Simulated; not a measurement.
Job for the program: FCI/6-31G on AlCl, a point of a bond scan (R = 2.916 Å).

Input:
```yaml
crystal:
  periodic: [false, false, false]
  atoms:
    - {symbol: Al, position_ang: [-0.00000000, -0.00000000, -1.22410432]}
    - {symbol: Cl, position_ang: [0.00000000, 0.00000000, 1.69214422]}
basis:
  gaussian:
    orbitals: 6-31G
magnetization: {spin_polarized: false}
correlation: {method: fci, electrons: outside_noble_gas}
```

Program output:

```
WARN dft: RAYON_NUM_THREADS=1 ignored (pool sized by the plan → 1); use --threads N
Functional definition: HF
integrals: 0.01 GiB planned
487 factors; integrals over basis functions are off by at most 6.4e-8 eV
mean field: 0.07 GiB planned
mean field evaluation 1: about -19084.4299 eV, gradient 1.7e1 eV
mean field evaluation 2: about -19084.4305 eV, gradient 1.7e1 eV
mean field evaluation 4: about -19085.7732 eV, gradient 8.5e-1 eV
mean field evaluation 8: about -19085.7822 eV, gradient 2.4e-3 eV
mean field -19085.78215362 eV, -701.3895573376 hartree, gradient 9.2e-6 eV, S^2 0.000000; 0 other end points of the search recorded, 0 dependent functions left out
10 core orbitals not correlated
reference -19085.78215362 eV, -701.3895573376 hartree; 5, 5 occupied and 11, 11 virtual orbitals, 487 factors
configuration interaction: 1.51 GiB planned
state -19088.26136714 eV, -701.4806667540 hartree
Total energy: -19088.26136714 eV, -701.4806667540 hartree
```

Self-consistency was reached.

Cost: around 27 core-seconds (rough).
